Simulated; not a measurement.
Rock-salt VC was calculated with PBEsol (PAW).

A relaxed, unreconstructed slab of the (100) face has 12 atoms, two equal faces of 8.474 Å² each and an energy of -18796.6055 eV. A bulk cell of 4 atoms with the same orientation and in-plane k mesh has -6266.0595 eV. Energies are extrapolated to zero smearing.

Settings: plane-wave cutoff 500 eV, 16×16×1 k mesh (along the axes of the cell as run), Fermi–Dirac smearing 0.05 eV, scalar-relativistic PAW data made under PBE.

Worked out: γ = (E_slab − N E_bulk per atom)/2A = [-18796.6055 − 12 × (-6266.0595/4)]/(2 × 8.474) = 0.0928 eV/Å². With 16.022 J/m² per eV/Å² this is 1.49 J/m², or 0.79 eV per surface cell and face.
